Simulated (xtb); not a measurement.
The xtb input for the fluorovinyl radical with two added electrons, at a fixed geometry not relaxed for this charge. In the gas phase so small a dianion would shed an electron; here the minimal basis holds the charge on the molecule, so the results describe a hypothetical state:
```
$ xtb mol.xyz --gfn 0 --chrg -2 --uhf 1 --json

# file mol.xyz
5

C      0.02235176     0.64734323    -0.01980650
C      1.14806260    -0.07296494    -0.02704209
F     -1.15423518    -0.30467257     0.03842180
H      1.26753555    -1.17115514     0.00255423
H      2.09809485     0.46693855    -0.06725891
```

Question: Give the total energy at the level GFN0-xTB run with xtb.

Answer: -11.4927 Eh

Question: What is the computed partial charges in atom order (GFN0-xTB)?

Answer: C1 -0.76, C2 -0.35, F3 -0.42, H4 -0.22, H5 -0.24
